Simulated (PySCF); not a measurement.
Gas-phase reaction: C4H8 (1-butene) + H2 → C4H10 (isobutane)

Method: PySCF energies plus ideal-gas RRHO corrections (1 bar). Table values come from the NASA 1993 polynomials. S°(298 K) at PBE0/def2-TZVP differs from the NASA 1993 table for C4H8 (1-butene) (-15 J/mol/K); whether the harmonic model or the table's entry is off was not settled. † marks an energy on the PBE0/def2-TZVP geometry and frequencies; other levels use their own. 6-31G* has spherical d functions here. All species are closed-shell singlets. B3LYP is the form with VWN-RPA correlation. The harmonic model lacks anharmonicity and excited electronic states, which grow with temperature; levels with a mode under 35 cm⁻¹ are left out. Internal rotation in C4H8 (1-butene), C4H10 (isobutane) is treated as a harmonic vibration of one conformer, which makes the entropy rough.

| level | ΔH°(298 K), kJ | minus table | ΔG°(1600 K), kJ |
|---|---|---|---|
| table | -134.4 | - | 104.8 |
| B3LYP/6-31G* | -139.0 | -4.6 | 84.4 |
| M06-2X/def2-TZVP† | -134.9 | -0.5 | 86.4 |
| PBE/def2-SVP | -143.7 | -9.3 | 79.1 |
| PBE0/def2-SVP† | -158.5 | -24.1 | 62.8 |
| ωB97M-V/def2-TZVP† | -139.1 | -4.7 | 82.3 |
| ωB97X-V/def2-TZVP† | -147.1 | -12.7 | 74.3 |
